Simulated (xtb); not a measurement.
xtb input (GFN2-xTB):

```bash
xtb mol.xyz --gfn 2 --ohess tight --chrg 0 --uhf 2
```
mol.xyz:
```
3

C      1.07847217     0.18033081    -0.03487471
N     -0.01847765     0.01993770     0.01420299
H     -1.02294464    -0.15435783    -0.00048887
```

End of the output:

```
    mode    ω/cm⁻¹     T·S(HO)/kcal·mol⁻¹    T·S(FR)/kcal·mol⁻¹   T·S(vib)
   ------------------------------------------------------------------------
   ------------------------------------------------------------------------

   temp. (K)  partition function   enthalpy   heat capacity  entropy
                                   cal/mol     cal/K/mol   cal/K/mol   J/K/mol
 298.15  VIB   1.00                   11.260      0.228      0.044
         ROT   754.                  888.752      2.981     16.148
         INT   757.                  900.013      3.209     16.192
         TR   0.136E+27             1481.254      4.968     35.802
         TOT                        2381.2665     8.1768    51.9937   217.5415

       T/K    H(0)-H(T)+PV         H(T)/Eh          T*S/Eh         G(T)/Eh
   ------------------------------------------------------------------------
    298.15    0.379479E-02    0.169583E-01    0.247039E-01   -0.774557E-02
   ------------------------------------------------------------------------

         :::::::::::::::::::::::::::::::::::::::::::::::::::::
         ::                  THERMODYNAMIC                  ::
         :::::::::::::::::::::::::::::::::::::::::::::::::::::
Note: The following floating-point exceptions are signalling: IEEE_DENORMAL
normal termination of xtb
         :: total free energy          -5.318564009350 Eh   ::
         ::.................................................::
         :: total energy               -5.310818437729 Eh   ::
         :: zero point energy           0.013163501857 Eh   ::
         :: G(RRHO) w/o ZPVE           -0.020909073478 Eh   ::
         :: G(RRHO) contrib.           -0.007745571621 Eh   ::
         :::::::::::::::::::::::::::::::::::::::::::::::::::::

optimized geometry written to: xtbopt.xyz

           -------------------------------------------------
          | TOTAL ENERGY               -5.310818437729 Eh   |
          | TOTAL ENTHALPY             -5.293860146117 Eh   |
          | TOTAL FREE ENERGY          -5.318564009350 Eh   |
          | GRADIENT NORM               0.000030832040 Eh/α |
          | HOMO-LUMO GAP               1.018560365364 eV   |
           -------------------------------------------------

------------------------------------------------------------------------
------------------------------------------------------------------------
 total:
 SCF:
 ANC optimizer:
 analytical hessian:
```
